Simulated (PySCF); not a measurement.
Gas-phase reaction: 3 C4H6 (cyclic) ⇌ 4 C2H2 (acetylene) + 2 C2H5

Method: PySCF energies plus ideal-gas RRHO corrections (1 bar). 'Table' is the NASA 1993 thermochemical table (part measured, part estimated). † marks an energy on the PBE0/def2-TZVP geometry and frequencies. MP2 freezes the core. Open shells (unrestricted): C2H5 (multiplicity 2); the rest are closed-shell singlets. MP2 isn't extrapolated to the basis-set limit. The table's entry may be an old estimate for C4H6 (cyclic), C2H5 (not checked at source).

LDA/def2-TZVP† gives ΔH°(298 K) = 958.7 kJ.

Task: What does MP2/def2-TZVPP† give, and where does the table lie?

Result: MP2/def2-TZVPP†: 693.2 kJ. Table: 680.0 kJ.
